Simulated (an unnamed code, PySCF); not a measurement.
Species: C3H7O (charge 0, doublet). It need not be the lowest isomer of its formula. 
Structure (B3LYP-D3(BJ)/def2-TZVP (unnamed code) minimum search):
```xyz
11

O      0.0206     1.3795    -0.0110
C     -0.0113     0.0189     0.2243
H      0.9198     1.7043     0.1107
C     -1.3468    -0.5681    -0.0515
C      1.2399    -0.7403    -0.0497
H     -1.5580    -0.6164    -1.1324
H      1.4614    -0.7956    -1.1292
H     -2.1355     0.0331     0.4041
H      2.1067    -0.2784     0.4343
H     -1.4108    -1.5833     0.3416
H      1.1619    -1.7630     0.3204
```
Charge 0, spin multiplicity 2.

Total electronic energies in hartree. Cores are frozen in the correlated levels unless marked. UHF or UKS for open shells. No spin-orbit coupling. Non-relativistic. CBS marks a two-point X^-3 extrapolation of the correlation energy; Hartree-Fock from the larger set. The bracket is a focal-point correction in the basis named.

| level | program | energy (Eh) |
|---|---|---|
| HF/STO-3G | unnamed code | -190.08802 |
| revPBE-D4/def2-TZVPD | unnamed code + dftd4 | -193.74345 |
| r2SCAN/def2-TZVPD | unnamed code | -193.67083 |
| r2SCAN/def2-TZVPD | PySCF | -193.67094 |
| B3LYP-D3(BJ)/def2-TZVPD | unnamed code + dftd3 | -193.80000 |
| B3LYP-D4/def2-TZVPD | unnamed code + dftd4 | -193.79857 |
| PBE0/def2-SVP | unnamed code | -193.33454 |
| PBE0-D4/def2-TZVPD | unnamed code + dftd4 | -193.55919 |
| PBE0/def2-TZVPD | unnamed code | -193.55430 |
| BHLYP-D4/def2-TZVPD | unnamed code + dftd4 | -193.67282 |
| TPSSh-D3(BJ)/def2-TZVPD | PySCF + dftd3 | -193.79935 |
| r2SCANh/def2-TZVPD | unnamed code | -193.66223 |
| HSE06-D4/def2-TZVPD | unnamed code + dftd4 | -193.54789 |
| HSE06/def2-TZVPD | unnamed code | -193.54341 |
| CAM-B3LYP-D3(BJ)/def2-TZVPD | unnamed code + dftd3 | -193.69222 |
| CAM-B3LYP/def2-TZVPD | unnamed code | -193.68763 |
| MP2/aug-cc-pVDZ | unnamed code | -193.15143 |
| RI-MP2/aug-cc-pVTZ | unnamed code | -193.32883 |
| CCSD(T)/6-31G | unnamed code | -192.84248 |
| CCSD(T)/6-31G* | unnamed code | -193.10292 |
| CCSD(T)/aug-cc-pVDZ | unnamed code | -193.22078 |
| CCSD(T)/cc-pVDZ | unnamed code | -193.17385 |
| RI-MP2/CBS(cc-pVTZ,cc-pVQZ)+[CCSD(T)-MP2]/cc-pVDZ | unnamed code | -193.4815 |

Totals of different functionals don't rank their quality; only differences between species are comparable.
